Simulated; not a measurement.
Input (CCSD(T)/cc-pVTZ):

Input:
```yaml
crystal:
  periodic: [false, false, false]
  atoms:
    - {symbol: C, position_ang: [-0.16236090, -1.63160929, 0.00472890]}
    - {symbol: C, position_ang: [0.56869988, -0.51929546, -0.00222610]}
    - {symbol: C, position_ang: [-0.00500061, 0.78581138, -0.00177715]}
    - {symbol: H, position_ang: [-1.24346061, -1.60018079, 0.01115878]}
    - {symbol: H, position_ang: [0.31248639, -2.60293919, 0.00410686]}
    - {symbol: H, position_ang: [1.65159121, -0.55725999, -0.00865172]}
    - {symbol: N, position_ang: [-0.44694960, 1.85013432, -0.00156684]}
basis:
  gaussian:
    orbitals: cc-pVTZ
magnetization: {spin_polarized: false}
correlation: {method: ccsd_t, electrons: outside_noble_gas}
```

Output:

```
Functional definition: HF
integrals: 0.44 GiB planned
936 factors; integrals over basis functions are off by at most 1.1e-3 eV
mean field: 0.48 GiB planned
mean field evaluation 1: about -4618.4483 eV, gradient 3.2e1 eV
mean field evaluation 2: about -4618.4534 eV, gradient 3.2e1 eV
mean field evaluation 4: about -4621.1263 eV, gradient 5.2e0 eV
mean field evaluation 8: about -4621.2108 eV, gradient 3.0e-4 eV
mean field evaluation 16: about -4621.2055 eV, gradient 2.6e-1 eV
mean field -4621.21084713 eV, -169.8263662628 hartree, gradient 3.5e-6 eV, S^2 0.000000; 0 other end points of the search recorded, 0 dependent functions left out; unrestricted orbitals would lower it
4 core orbitals not correlated
reference -4621.21084713 eV, -169.8263662628 hartree; 10, 10 occupied and 148, 148 virtual orbitals, 936 factors
second order -17.83502570 eV of doubles, -0.00000000 eV of singles
coupled cluster: 0.91 GiB planned
cycle   1  -17.61249969 eV  change    2.2e-1 eV  update   1.1e-1
cycle   2  -18.16083093 eV  change   -5.5e-1 eV  update   3.5e-2
cycle   3  -18.28552413 eV  change   -1.2e-1 eV  update   1.6e-2
cycle   4  -18.28331063 eV  change    2.2e-3 eV  update   4.7e-3
cycle   5  -18.28610270 eV  change   -2.8e-3 eV  update   2.1e-3
cycle   6  -18.28693351 eV  change   -8.3e-4 eV  update   5.1e-4
cycle   7  -18.28686913 eV  change    6.4e-5 eV  update   2.6e-4
cycle   8  -18.28682819 eV  change    4.1e-5 eV  update   9.2e-5
cycle   9  -18.28682167 eV  change    6.5e-6 eV  update   4.0e-5
cycle  10  -18.28680026 eV  change    2.1e-5 eV  update   1.2e-5
perturbative correction -0.93911042 eV, -0.0345116712 hartree
Total energy: -4640.43675781 eV, -170.5329054484 hartree
```
